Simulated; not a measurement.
C2H5O (SMILES [CH2-]CO), charge -1, singlet, at the geometry of the source list (a gas-phase anion, which may not be bound at this level). Base run: PBE0/6-31G.

Here is a job for the program.
Input:
```yaml
crystal:
  periodic: [false, false, false]
  atoms:
    - {symbol: C, position_ang: [1.12145800, -0.48206800, 0.00000000]}
    - {symbol: C, position_ang: [-0.04672300, 0.47777600, 0.00000000]}
    - {symbol: O, position_ang: [-1.23680600, -0.30935500, 0.00000000]}
    - {symbol: H, position_ang: [-1.99334600, 0.29984000, 0.00000000]}
    - {symbol: H, position_ang: [-0.00416600, 1.12582200, 0.88693300]}
    - {symbol: H, position_ang: [-0.00416600, 1.12582200, -0.88693300]}
    - {symbol: H, position_ang: [1.08187600, -1.11892000, 0.88588100]}
    - {symbol: H, position_ang: [1.08187600, -1.11892000, -0.88588100]}
basis:
  gaussian:
    orbitals: 6-31G
hamiltonian:
  xc: pbe0
total_charge: -1
```

The base run was repeated with changes; each row names its change, and settings that it needs were set with it.

```
change                                                                 basis functions      E (Eh)
---------------------------------------------------------------------  ---------------  ----------
base                                                                                37  -154.09512
basis = jorge-DZP-DKH; relativity = none                                            70  -154.18597
basis = cc-pVTZ-DK; relativity = spin-free X2C; nucleus = Gaussian                 160  -154.31523
basis = jorge-DZP-DKH; relativity = spin-free X2C; nucleus = Gaussian               70  -154.27164
basis = ANO-RCC-VDZP; relativity = none                                             67  -154.22367
basis = cc-pVTZ-DK; relativity = spin-free X2C                                     160  -154.31525
basis = ANO-RCC-VDZP; relativity = spin-free X2C; nucleus = Gaussian                67  -154.31457
basis = jorge-DZP-DKH; relativity = spin-free X2C                                   70  -154.27166
basis = cc-pVTZ-DK; relativity = none                                              160  -154.22832
basis = ANO-RCC-VDZP; relativity = spin-free X2C                                    67  -154.31459
```

Totals shift with the method and basis; they matter in differences.

The program warned in this series: the basis is contracted for relativity, which the run leaves out.

A gas-phase anion may not be bound at this level; its values then depend on the basis.

Basis sets contracted for a relativistic Hamiltonian are a mismatch without it, so the rows without relativity aren't non-relativistic limits. No row has spin-orbit coupling; sets with core potentials leave out the core electrons.
